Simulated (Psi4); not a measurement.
**SiH2O2 (SMILES O[Si]O) at HF/aug-cc-pVDZ**

What is the energy change on altering one bond length of SiH2O2 at HF/aug-cc-pVDZ? 

Program for the calculation: Psi4 1.11.

### Step 1. The structure to begin with

SiH2O2 has 5 atoms, charge 0, and is taken as a singlet. As SMILES, `O[Si]O`. Geometry: relaxed at PBE0-D4/def2-TZVP. This is one conformer, not always the lowest.

Bond lengths: O1–Si2 1.642 Å, Si2–O3 1.663 Å, O1–H4 0.964 Å, O3–H5 0.960 Å. Angles: O1–Si2–O3 99.4°, Si2–O1–H4 117.5°, Si2–O3–H5 116.1°.

### Step 2. Energy and gradient at HF/aug-cc-pVDZ

File job.json:

```json
{
 "schema_name": "qcschema_input",
 "schema_version": 1,
 "molecule": {
  "schema_name": "qcschema_molecule",
  "schema_version": 2,
  "symbols": ["O", "Si", "O", "H", "H"],
  "geometry": [-2.72725274, -0.19955508, -0.51967468, -0.40062194, -1.49534028, 1.07279752, 1.95775627, 0.35432365, 0.12963521, -2.32795361, 1.22624328, -1.58000001, 3.59255834, -0.02475541, 0.8190073],
  "molecular_charge": 0,
  "molecular_multiplicity": 1,
  "fix_symmetry": "c1",
  "fix_com": true,
  "fix_orientation": true
 },
 "driver": "gradient",
 "model": {
  "method": "scf",
  "basis": "aug-cc-pVDZ"
 },
 "keywords": {
  "puream": true,
  "e_convergence": 1e-09,
  "d_convergence": 1e-08,
  "scf_type": "pk",
  "scf_properties": ["WIBERG_LOWDIN_INDICES", "LOWDIN_CHARGES", "DIPOLE"]
 }
}
```

Run with:

```bash
$ psi4 --qcschema job.json -n 1 --memory 2200MB
```

stdout:

```text
[...]
  Running in c1 symmetry.
[...]
  Nuclear repulsion =  103.646253707904961
[...]
  Multiplicity = 1
[...]
  Nalpha       = 16
  Nbeta        = 16
[...]
    Number of basis functions: 91
[...]
   @RHF iter   1:  -439.75417032170998   -8.78305e-01   6.80606e-03 ADIIS/DIIS
[...]
   @RHF iter  11:  -439.90920139008830   -1.32445e-11   7.41198e-09 DIIS
[...]
    Orbital Energies [Eh]
    ---------------------
    Doubly Occupied:
       1A    -68.834480     2A    -20.584067     3A    -20.576876
       4A     -6.173105     5A     -4.276588     6A     -4.275721
       7A     -4.274565     8A     -1.372549     9A     -1.340256
      10A     -0.764156    11A     -0.715059    12A     -0.595747
      13A     -0.556759    14A     -0.555480    15A     -0.510947
      16A     -0.358408
[...]
  @RHF Final Energy:  -439.90920139008830
   => Energetics <=
    Nuclear Repulsion Energy =            103.6462537079049611
    One-Electron Energy =                -815.5813868035298810
    Two-Electron Energy =                 272.0259317055366068
    Total Energy =                       -439.9092013900882989
[...]
 Multipole Moments:
 ------------------------------------------------------------------------------------
     Multipole            Electronic (a.u.)      Nuclear  (a.u.)        Total (a.u.)
 ------------------------------------------------------------------------------------
 L = 1.  Multiply by 2.5417464519 to convert [e a0] to [Debye]
 Dipole X            :         11.1866926          -10.5000742            0.6866185
 Dipole Y            :         18.7404308          -18.4951275            0.2453033
 Dipole Z            :        -11.1757888           11.1378568           -0.0379320
 Magnitude           :                                                    0.7301078
[...]
  -Total Gradient:
     Atom            X                  Y                   Z
    ------   -----------------  -----------------  -----------------
       1        0.004368534117    -0.022059004043     0.018882872292
       2       -0.000488520416     0.015177326340    -0.012394216260
       3       -0.025122484841    -0.002931404810    -0.003509899060
       4        0.005003532802     0.014678530515    -0.010716814858
       5        0.016238938337    -0.004865448002     0.007738057885
[...]
```

The result, in JSON:

```text
{
 "driver": "gradient",
 "model": {
  "method": "scf",
  "basis": "aug-cc-pVDZ"
 },
 "success": true,
 "return_result": [0.004368534117313111, -0.022059004043379293, 0.018882872292244446, -0.0004885204157118184, 0.015177326340420821, -0.012394216259920876, -0.025122484840987613, -0.0029314048101600765, -0.0035098990599556346, 0.005003532802417748, 0.014678530515029431, -0.010716814857858803, 0.01623893833698309, -0.004865448001655254, 0.007738057885494504],
 "properties": {
  "calcinfo_nbasis": 91,
  "calcinfo_nmo": 91,
  "calcinfo_nalpha": 16,
  "calcinfo_nbeta": 16,
  "calcinfo_natom": 5,
  "nuclear_repulsion_energy": 103.64625370790496,
  "return_energy": -439.9092013900883,
  "return_gradient": [0.004368534117313111, -0.022059004043379293, 0.018882872292244446, -0.0004885204157118184, 0.015177326340420821, -0.012394216259920876, -0.025122484840987613, -0.0029314048101600765, -0.0035098990599556346, 0.005003532802417748, 0.014678530515029431, -0.010716814857858803, 0.01623893833698309, -0.004865448001655254, 0.007738057885494504],
  "scf_one_electron_energy": -815.5813868035299,
  "scf_two_electron_energy": 272.0259317055366,
  "scf_dipole_moment": [0.6866184583388684, 0.24530333662646697, -0.037931963993525386],
  "scf_total_energy": -439.9092013900883,
  "scf_total_gradient": [0.004368534117313111, -0.022059004043379293, 0.018882872292244446, -0.0004885204157118184, 0.015177326340420821, -0.012394216259920876, -0.025122484840987613, -0.0029314048101600765, -0.0035098990599556346, 0.005003532802417748, 0.014678530515029431, -0.010716814857858803, 0.01623893833698309, -0.004865448001655254, 0.007738057885494504],
  "scf_iterations": 11
 }
}
```

Run time: 12 s. Hardware: 1 thread of AMD EPYC 7R43 (Zen 3), shared host; peak memory 0.4 GiB.

### Step 3. The distorted shape: the energy at HF/aug-cc-pVDZ

File h2o2si.py:

```python
import psi4

psi4.set_memory('2200 MB')
psi4.set_num_threads(1)
psi4.core.set_output_file('h2o2si.out', False)

mol = psi4.geometry("""
0 1
O
Si 1 1.642005
O 2 1.662725 1 99.37596
H 1 0.963717 2 117.47399 3 0.02945
H 3 1.4401 2 116.05776 1 179.99843
units angstrom
symmetry c1
no_reorient
no_com
""")

options = {'reference': 'rhf', 'puream': True, 'e_convergence': 1e-09, 'd_convergence': 1e-08, 'scf_type': 'pk'}
psi4.set_options(options)

energy_value, wavefunction = psi4.energy("hf/aug-cc-pVDZ", molecule=mol, return_wfn=True)
psi4.oeprop(wavefunction, "LOWDIN_CHARGES", "DIPOLE", "QUADRUPOLE")
print('E =', round(energy_value, 9))
```

Run with:

```bash
$ python h2o2si.py
```

h2o2si.out:

```text
[...]
  Running in c1 symmetry.
[...]
  Nuclear repulsion =  101.538270437507393
[...]
  Multiplicity = 1
[...]
  Nalpha       = 16
  Nbeta        = 16
[...]
    Number of basis functions: 91
[...]
   @RHF iter   1:  -439.60278985882633   -1.00290e+00   7.17375e-03 ADIIS/DIIS
[...]
   @RHF iter  13:  -439.80138876663688   -5.85487e-12   4.63313e-09 DIIS
[...]
    Orbital Energies [Eh]
    ---------------------
    Doubly Occupied:
       1A    -68.828451     2A    -20.607023     3A    -20.574214
       4A     -6.167042     5A     -4.270395     6A     -4.269576
       7A     -4.268577     8A     -1.356701     9A     -1.288391
      10A     -0.740082    11A     -0.645460    12A     -0.568588
      13A     -0.547890    14A     -0.523469    15A     -0.502461
      16A     -0.351209
[...]
  @RHF Final Energy:  -439.80138876663688
   => Energetics <=
    Nuclear Repulsion Energy =            101.5382704375073928
    One-Electron Energy =                -811.6602602192103859
    Two-Electron Energy =                 270.3206010150660745
    Total Energy =                       -439.8013887666368760
[...]
 Multipole Moments:
 ------------------------------------------------------------------------------------
     Multipole            Electronic (a.u.)      Nuclear  (a.u.)        Total (a.u.)
 ------------------------------------------------------------------------------------
 L = 1.  Multiply by 2.5417464519 to convert [e a0] to [Debye]
 Dipole X            :          0.0000724           -0.0003662           -0.0002938
 Dipole Y            :          1.0914688           -1.8377075           -0.7462387
 Dipole Z            :          0.3560842            0.2724885            0.6285728
 Magnitude           :                                                    0.9756926
 L = 2.  Multiply by 1.3450342976 to convert [e a0^2] to [Debye ang]
 Quadrupole XX       :        -18.0396097            0.0000007          -18.0396090
 Quadrupole XY       :         -0.0000990            0.0003800            0.0002810
[...]
```

On the terminal:

```text
E = -439.801388767
```

It took 5.1 s on 1 thread of AMD EPYC 7R43 (Zen 3), shared host; peak memory 0.4 GiB.

### Step 4. What came out

Level: HF/aug-cc-pVDZ.

| quantity | value |
| --- | --- |
| first shape: total energy | -439.90920 Eh |
| first shape: dipole moment | 1.86 D |
| first shape: HOMO energy | -9.75 eV |
| first shape: LUMO energy | 1.00 eV |
| first shape: HOMO–LUMO gap | 10.75 eV |
| first shape: largest force on an atom | 1.510 eV/Å |
| distorted shape: total energy | -439.80139 Eh |
| distorted shape: dipole moment | 2.48 D |
| distorted shape: HOMO energy | -9.56 eV |
| distorted shape: LUMO energy | 0.35 eV |
| distorted shape: HOMO–LUMO gap | 9.91 eV |
| energy change with the O3–H5 bond stretched from 0.960 to 1.440 Å | 2.934 eV |

In words: One bond (distorted shape) is far stretched, which a spin-restricted single reference describes badly; a broken-symmetry solution may lie lower. With the O3–H5 bond stretched from 0.960 to 1.440 Å the energy rises by 2.93 eV (283 kJ/mol). The first shape isn't relaxed at this level, so the change isn't measured from a minimum. A restricted reference can't describe the breaking bond well at this length. The largest force (first shape) is 1.51 eV/Å: the shape isn't a stationary point for this species at this level.
